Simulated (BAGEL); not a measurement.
# CH5AlS (AlH2(SMe)) at PBE0/cc-pVDZ (density fitting with qzvpp-jkfit)

Aim: the energy change on altering one bond length of CH5AlS (AlH2(SMe)) at PBE0/cc-pVDZ (density fitting with qzvpp-jkfit), from 2 runs. 

Program for the calculation: BAGEL 1.2.2.

### Step 1. The structure to begin with

CH5AlS has 8 atoms, charge 0, and is taken as a singlet. As SMILES, `[H][Al]([H])[S]C`. The shape comes from GFN2-xTB, which is rough for such elements, and wasn't checked as a minimum. This is one conformer, not always the lowest.

Bond lengths: Al1–S4 2.187 Å, S4–C5 1.850 Å, Al1–H2 1.539 Å, Al1–H3 1.538 Å, C5–H6 1.085 Å, C5–H7 1.085 Å, C5–H8 1.085 Å. Angles: Al1–S4–C5 103.0°, H2–Al1–S4 120.8°, H3–Al1–S4 120.9°, S4–C5–H6 110.4°, S4–C5–H7 105.8°, S4–C5–H8 110.1°, H2–Al1–H3 118.3°, H6–C5–H7 109.9°, H6–C5–H8 110.6°, H7–C5–H8 109.9°.

### Step 2. The energy at PBE0/cc-pVDZ (density fitting with qzvpp-jkfit)

The input, job.json:

```json
{ "bagel": [

{
  "title": "molecule",
  "basis": "cc-pvdz.json",
  "df_basis": "qzvpp-jkfit",
  "angstrom": true,
  "geometry": [
    { "atom": "Al", "xyz": [    0.658690,    1.222840,   -1.063900 ] },
    { "atom": "H", "xyz": [    2.196830,    1.209960,   -1.025640 ] },
    { "atom": "H", "xyz": [   -0.057820,    2.582300,   -1.130220 ] },
    { "atom": "S", "xyz": [   -0.477270,   -0.645380,   -1.004360 ] },
    { "atom": "C", "xyz": [   -0.560570,   -1.025390,    0.803810 ] },
    { "atom": "H", "xyz": [    0.438490,   -1.084330,    1.223620 ] },
    { "atom": "H", "xyz": [   -1.051480,   -1.989960,    0.880350 ] },
    { "atom": "H", "xyz": [   -1.146870,   -0.270040,    1.316340 ] }
  ]
},
{ "title": "ks", "xc_func": "pbe0" },
{ "title": "print", "file": "orbitals.molden", "orbitals": true }

]}
```

The basis set cc-pVDZ is read from a file made from the Basis Set Exchange's data (not shown).

The run is started by

```
BAGEL_NUM_THREADS=1 BAGEL job.json > job.out
```

Output:

```text
* using 1 threads per process

  ===============================================================
  ===============================================================

  *** Geometry ***

  { "atom" : "Al", "xyz" : [      1.244744,      2.310833,     -2.010480 ] },
  { "atom" : "H", "xyz" : [      4.151407,      2.286493,     -1.938179 ] },
  { "atom" : "H", "xyz" : [     -0.109264,      4.879840,     -2.135806 ] },
  { "atom" : "S", "xyz" : [     -0.901910,     -1.219591,     -1.897965 ] },
  { "atom" : "C", "xyz" : [     -1.059324,     -1.937706,      1.518981 ] },
  { "atom" : "H", "xyz" : [      0.828626,     -2.049087,      2.312307 ] },
  { "atom" : "H", "xyz" : [     -1.987009,     -3.760479,      1.663620 ] },
  { "atom" : "H", "xyz" : [     -2.167270,     -0.510302,      2.487522 ] },

  Number of auxiliary basis functions:      421

  Since a DF basis is specified, we compute 2- and 3-index integrals:
    o Being stored without compression. Storage requirement is 0.019 GB

  Number of basis functions:       75
  Number of electrons      :       40

    * METHOD: MOLECULE                             0.17

  *** Kohn-Sham DFT ***

    * Removing 13663 points whose weight is below 1.00e-10
    * Grid points: 105585

  === Nuclear Repulsion ===
   133.4464279885

       - DIIS with orbital gradients will be used.

  === KS iteration (pbe0 / cc-pvdz.json) ===
      0       -652.23425476          0.09185657           0.28
      1       -665.40547728          0.11454960           0.26
      2       -648.24362095          0.11094588           0.26
      3       -674.23143027          0.08275895           0.25
      4       -678.88829447          0.05742497           0.25
      5       -680.11456177          0.03772283           0.26
      6       -681.34380075          0.01389411           0.26
      7       -681.41666377          0.00503457           0.26
      8       -681.42953420          0.00084393           0.27
      9       -681.42981630          0.00034755           0.27
     10       -681.42986162          0.00009093           0.26
     11       -681.42986569          0.00002417           0.26
     12       -681.42986599          0.00000646           0.26
     13       -681.42986601          0.00000482           0.25
     14       -681.42986603          0.00000071           0.26
     15       -681.42986603          0.00000025           0.26
     16       -681.42986603          0.00000013           0.26
     17       -681.42986603          0.00000004           0.26
     18       -681.42986603          0.00000001           0.26
    * SCF iteration converged.

    * Permanent dipole moment:
           (   -0.081440,    -0.055848,    -0.551851) a.u.

    * METHOD: KS                                   5.50

    * METHOD: PRINT                                0.02

  ===============================================================
```

Wall time 6 s (1 thread of Arm Neoverse V1, shared host); peak memory 0.38 GiB.

### Step 3. The distorted shape

The input, calc.json:

```json
{ "bagel": [

{
  "title": "molecule",
  "basis": "cc-pvdz.json",
  "df_basis": "qzvpp-jkfit",
  "angstrom": true,
  "geometry": [
    { "atom": "Al", "xyz": [       0.725331,       1.526851,      -2.510451 ] },
    { "atom": "H", "xyz": [       2.263471,       1.513971,      -2.472191 ] },
    { "atom": "H", "xyz": [       0.008821,       2.886311,      -2.576771 ] },
    { "atom": "S", "xyz": [      -0.410629,      -0.341369,      -2.450911 ] },
    { "atom": "C", "xyz": [      -0.560570,      -1.025390,       0.803810 ] },
    { "atom": "H", "xyz": [       0.438490,      -1.084330,       1.223620 ] },
    { "atom": "H", "xyz": [      -1.051480,      -1.989960,       0.880350 ] },
    { "atom": "H", "xyz": [      -1.146870,      -0.270040,       1.316340 ] }
  ]
},

{
  "title": "ks",
  "xc_func": "pbe0"
},

{
  "title": "print",
  "file": "orbitals.molden",
  "orbitals": true
}

]}
```

The basis set cc-pVDZ is read from a file made from the Basis Set Exchange's data (not shown).

The run is started by

```
BAGEL_NUM_THREADS=1 BAGEL calc.json > calc.out
```

Output:

```text
* using 1 threads per process

  ===============================================================
  ===============================================================

  *** Geometry ***

  { "atom" : "Al", "xyz" : [      1.370677,      2.885330,     -4.744065 ] },
  { "atom" : "H", "xyz" : [      4.277340,      2.860991,     -4.671764 ] },
  { "atom" : "H", "xyz" : [      0.016669,      5.454337,     -4.869391 ] },
  { "atom" : "S", "xyz" : [     -0.775976,     -0.645094,     -4.631551 ] },
  { "atom" : "C", "xyz" : [     -1.059324,     -1.937706,      1.518981 ] },
  { "atom" : "H", "xyz" : [      0.828626,     -2.049087,      2.312307 ] },
  { "atom" : "H", "xyz" : [     -1.987009,     -3.760479,      1.663620 ] },
  { "atom" : "H", "xyz" : [     -2.167270,     -0.510302,      2.487522 ] },

  Number of auxiliary basis functions:      421

  Since a DF basis is specified, we compute 2- and 3-index integrals:
    o Being stored without compression. Storage requirement is 0.019 GB

  Number of basis functions:       75
  Number of electrons      :       40

    * METHOD: MOLECULE                             0.16

  *** Kohn-Sham DFT ***

    * Removing 11994 points whose weight is below 1.00e-10
    * Grid points: 107254

  === Nuclear Repulsion ===
   111.8253340894

       - DIIS with orbital gradients will be used.

  === KS iteration (pbe0 / cc-pvdz.json) ===
      0       -639.83091772          0.05681292           0.29
      1       -520.71166740          0.13991650           0.27
      2       -598.47931844          0.05254270           0.27
      3       -634.38884096          0.12635415           0.27
      4       -656.27410452          0.08792954           0.27
      5       -659.62281926          0.07454120           0.28
      6       -668.47490102          0.06729425           0.28
      7       -661.13515411          0.07262012           0.28
      8       -640.54010528          0.09042654           0.27
      9       -672.17079729          0.07463652           0.26
[... 17 lines of this table left out ...]
     27       -681.29050227          0.00000013           0.26
     28       -681.29050227          0.00000004           0.26
     29       -681.29050227          0.00000002           0.26
     30       -681.29050227          0.00000000           0.27
    * SCF iteration converged.

    * Permanent dipole moment:
           (    0.060363,     0.267934,    -1.387223) a.u.

    * METHOD: KS                                   8.82

    * METHOD: PRINT                                0.02

  ===============================================================
```

Run time: 9.3 s. Hardware: 1 thread of Arm Neoverse V1, shared host; peak memory 0.39 GiB.

### Step 4. Results

At PBE0/cc-pVDZ (density fitting with qzvpp-jkfit):

| quantity | value |
| --- | --- |
| first shape: total energy | -681.42987 Eh |
| first shape: dipole moment | 1.42 D |
| first shape: HOMO energy | -6.60 eV |
| first shape: LUMO energy | -1.85 eV |
| first shape: HOMO–LUMO gap | 4.75 eV |
| distorted shape: total energy | -681.29050 Eh |
| distorted shape: dipole moment | 3.59 D |
| distorted shape: HOMO energy | -6.55 eV |
| distorted shape: LUMO energy | -4.86 eV |
| distorted shape: HOMO–LUMO gap | 1.69 eV |
| energy change with the S4–C5 bond stretched from 1.850 to 3.329 Å | 3.792 eV |

What this shows: One bond (distorted shape) is far stretched, which a spin-restricted single reference describes badly; a broken-symmetry solution may lie lower. With the S4–C5 bond stretched from 1.850 to 3.329 Å the energy rises by 3.79 eV (87 kcal/mol). The first shape isn't relaxed at this level, so the change isn't measured from a minimum. A restricted reference can't describe the breaking bond well at this length.
